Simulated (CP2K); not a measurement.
# C2H3O2 (SMILES [CH2]OC=O): GFN1-xTB

What is the vertical ionisation energy of C2H3O2 at GFN1-xTB? 

Program for the calculation: CP2K 2026.2.

2 further runs of the same task are left out: 2 set aside as unsound or not needed.

## Step 1: The system as given

C2H3O2 has 7 atoms, charge 0, and is taken as a doublet. As SMILES, `[CH2]OC=O`. The coordinates come from a GFN2-xTB relaxation.

Bond lengths: C1–O2 1.335 Å, O2–C3 1.342 Å, C3–O4 1.202 Å, C1–H5 1.075 Å, C1–H6 1.070 Å, C3–H7 1.098 Å. Angles: C1–O2–C3 120.3°, O2–C3–O4 125.6°, O2–C1–H5 120.0°, O2–C1–H6 115.6°, O2–C3–H7 108.8°, O4–C3–H7 125.6°, H5–C1–H6 124.5°.

## Step 2: Energy and gradient at GFN1-xTB

File run.inp:

```
&GLOBAL
  PROJECT_NAME run
  RUN_TYPE ENERGY_FORCE
  PRINT_LEVEL MEDIUM
&END GLOBAL

&FORCE_EVAL
  METHOD QS
  &DFT
    MULTIPLICITY 2
    LSD T
    # Quickstep
    &QS
      METHOD XTB
      EPS_DEFAULT 1.0E-10
      &XTB
        GFN_TYPE 1
        CHECK_ATOMIC_CHARGES F
      &END XTB
    &END QS
    &POISSON
      PERIODIC NONE
      POISSON_SOLVER ANALYTIC
    &END POISSON
    &SCF
      SCF_GUESS ATOMIC
      EPS_SCF 1.0E-07
      MAX_SCF 50
      &OT
        MINIMIZER CG
        PRECONDITIONER FULL_ALL
      &END OT
      &OUTER_SCF
        EPS_SCF 1.0E-07
        MAX_SCF 10
      &END OUTER_SCF
    &END SCF
    &PRINT
      &MOMENTS
        PERIODIC F
        REFERENCE COM
        MAX_MOMENT 1
      &END MOMENTS
      &MO_CUBES
        NLUMO 1
        NHOMO -1
        WRITE_CUBE F
      &END MO_CUBES
      &HIRSHFELD OFF
      &END HIRSHFELD
    &END PRINT
  &END DFT
  # atoms, cell and kinds
  &SUBSYS
    &CELL
      ABC 15.3 15.7 12.8
      PERIODIC NONE
    &END CELL
    &COORD
      C     -0.733080     0.908460    -0.073810
      O      0.483160     0.455440     0.237130
      C      0.776180    -0.846890     0.098960
      O      0.022200    -1.695720    -0.295420
      H     -1.482420     0.228770    -0.436630
      H     -0.884080     1.958930     0.064110
      H      1.818030    -1.008990     0.405650
    &END COORD
    &TOPOLOGY
      &CENTER_COORDINATES
      &END CENTER_COORDINATES
    &END TOPOLOGY
  &END SUBSYS
  &PRINT
    &FORCES ON
    &END FORCES
  &END PRINT
&END FORCE_EVAL
```

Command:

```sh
OMP_NUM_THREADS=1 cp2k.psmp run.inp > run.out
```

The program printed:

```text
CP2K| version string:                                       CP2K version 2026.2
[...]
 GLOBAL| Method name                                                        CP2K
[...]
 GLOBAL| Run type                                                   ENERGY_FORCE
[...]
                             - Atoms:                                          7
[...]
                             - Spherical basis functions:                     22
[...]
 Number of electrons:                                                         12
[...]
     1 OT CG       0.15E+00    0.0     0.11909943       -14.8590328668 -1.49E+01
[...]
    18 OT CG       0.23E+00    0.0     0.00000005       -15.1602054410 -6.13E-13
  *** SCF run converged in    18 steps ***
[...]
 TB_DIPOLE| Moment [Debye]          0.28949544       2.27644951       0.49927195
 TB_DIPOLE| Derivative [a.u.]       0.00000000       0.00000000       0.00000000
[...]
 ENERGY| Total FORCE_EVAL ( QS ) energy [hartree]            -15.160205441037892
 FORCES| Atomic forces [hartree/bohr]
 FORCES|   Atom     x               y               z               |f|
 FORCES|      1 -2.89886953E-03  1.24262998E-03 -7.09132002E-04   3.23271434E-03
 FORCES|      2  3.06141187E-03 -2.24217984E-03  5.74286597E-04   3.83789241E-03
 FORCES|      3  5.22683476E-03 -5.54744693E-04  1.59841941E-03   5.49385911E-03
 FORCES|      4 -4.08255553E-03  5.80540137E-04 -1.21518225E-03   4.29894806E-03
 FORCES|      5 -2.74457945E-03 -1.86467623E-03 -1.21872098E-03   3.53482880E-03
 FORCES|      6 -1.45123346E-03  3.93811544E-03  2.37322155E-04   4.20370713E-03
 FORCES|      7  2.88899135E-03 -1.09968479E-03  7.33007069E-04   3.17692887E-03
 FORCES| Sum    -1.73472348E-16 -1.33790548E-16 -2.60208521E-18
 FORCES| Total atomic force                                       2.19087510E-16
[...]
```

Run time: 0.52 s. Hardware: 1 thread of Arm Neoverse V2, shared host.

## Step 3: The singlet cation at the same level

File molecule.inp:

```
&GLOBAL
   PROJECT_NAME molecule
   RUN_TYPE ENERGY_FORCE
   PRINT_LEVEL MEDIUM
&END GLOBAL

&FORCE_EVAL
   METHOD QS
   &DFT
      CHARGE 1
      MULTIPLICITY 1
      &QS
         METHOD XTB
         EPS_DEFAULT 1.0E-10
         &XTB
            GFN_TYPE 1
            CHECK_ATOMIC_CHARGES F
         &END XTB
      &END QS
      &POISSON
         PERIODIC NONE
         POISSON_SOLVER ANALYTIC
      &END POISSON
      &SCF
         SCF_GUESS ATOMIC
         EPS_SCF 1.0E-07
         MAX_SCF 80
         &DIAGONALIZATION
            ALGORITHM STANDARD
         &END DIAGONALIZATION
         &MIXING
            METHOD DIRECT_P_MIXING
            ALPHA 0.4
         &END MIXING
      &END SCF
      &PRINT
         &MOMENTS
            PERIODIC F
            REFERENCE COM
            MAX_MOMENT 1
         &END MOMENTS
         &MO ON
            ENERGIES T
            OCCUPATION_NUMBERS T
            NDIGITS 6
            &EACH
               QS_SCF 0
            &END EACH
            ADD_LAST NUMERIC
         &END MO
         &HIRSHFELD OFF
         &END HIRSHFELD
      &END PRINT
   &END DFT
   &SUBSYS
      &CELL
         ABC [angstrom] 15.3 15.7 12.8
         PERIODIC NONE
      &END CELL
      &COORD
         C     -0.733080     0.908460    -0.073810
         O      0.483160     0.455440     0.237130
         C      0.776180    -0.846890     0.098960
         O      0.022200    -1.695720    -0.295420
         H     -1.482420     0.228770    -0.436630
         H     -0.884080     1.958930     0.064110
         H      1.818030    -1.008990     0.405650
      &END COORD
      &TOPOLOGY
         &CENTER_COORDINATES
         &END CENTER_COORDINATES
      &END TOPOLOGY
   &END SUBSYS
   &PRINT
      &FORCES ON
      &END FORCES
   &END PRINT
&END FORCE_EVAL
```

Command:

```sh
OMP_NUM_THREADS=1 cp2k.psmp -i molecule.inp > molecule.out 2>&1
```

The program printed:

```text
CP2K| version string:                                       CP2K version 2026.2
[...]
 GLOBAL| Method name                                                        CP2K
[...]
 GLOBAL| Run type                                                   ENERGY_FORCE
[...]
                             - Atoms:                                          7
[...]
                             - Spherical basis functions:                     22
[...]
 Number of electrons:                                                         22
[...]
     1 P_Mix/Diag. 0.40E+00    0.0     1.80396369       -14.1668484253 -1.42E+01
[...]
    16 DIIS/Diag.  0.10E-06    0.0     0.00000006       -14.6330446753 -3.20E-14
  *** SCF run converged in    16 steps ***
[...]
 TB_DIPOLE| Moment [Debye]         -1.53786879       4.87329171       0.37356794
 TB_DIPOLE| Derivative [a.u.]       0.00000000       0.00000000       0.00000000
[...]
 ENERGY| Total FORCE_EVAL ( QS ) energy [hartree]            -14.633044675263793
 FORCES| Atomic forces [hartree/bohr]
 FORCES|   Atom     x               y               z               |f|
 FORCES|      1  8.41204989E-02 -2.83873337E-02  2.19680559E-02   9.14587040E-02
 FORCES|      2 -9.65827621E-02  6.73641545E-02 -1.90782681E-02   1.19290149E-01
 FORCES|      3  4.17510405E-03 -8.04947236E-02 -1.30035269E-02   8.16451085E-02
 FORCES|      4  1.56507825E-02  3.75482649E-02  1.17402584E-02   4.23397314E-02
 FORCES|      5 -8.30880178E-03 -9.79899254E-03 -4.40343211E-03   1.35811140E-02
 FORCES|      6 -1.82422274E-03  1.37605073E-02  1.89084303E-03   1.40090912E-02
 FORCES|      7  2.76940120E-03  8.12313064E-06  8.86069795E-04   2.90770849E-03
 FORCES| Sum     7.10369263E-16 -4.40836603E-16 -2.44921271E-16
 FORCES| Total atomic force                                       8.71176119E-16
[...]
```

Run time: 0.26 s. Hardware: 1 thread of Arm Neoverse V2, shared host.

## Step 4: Results

Level: GFN1-xTB.

| quantity | value |
| --- | --- |
| doublet C2H3O2: total energy | -15.16021 Eh |
| doublet C2H3O2: dipole moment (from atomic charges alone) | 2.35 D |
| doublet C2H3O2: HOMO energy (highest over α and β) | -9.95 eV |
| doublet C2H3O2: dispersion energy | -3.81 kJ/mol |
| doublet C2H3O2: largest force on an atom | 0.283 eV/Å |
| singlet cation: total energy | -14.63304 Eh |
| singlet cation: HOMO energy | -19.95 eV |
| singlet cation: dispersion energy | -3.81 kJ/mol |
| singlet cation: largest force on an atom | 6.134 eV/Å |
| vertical ionisation energy (to the singlet cation) | 14.345 eV |

The vertical ionisation energy comes to 14.34 eV (1384 kJ/mol). The largest force (doublet C2H3O2) is 0.28 eV/Å: the shape isn't a stationary point for this species at this level. Only the singlet of the ionised species was computed; a triplet could lie lower. xTB total energies overstate such differences by several eV unless an empirical shift is taken off; none is applied here. The dipole (doublet C2H3O2) comes from point charges on the atoms alone, without atomic dipoles, so it is partial.
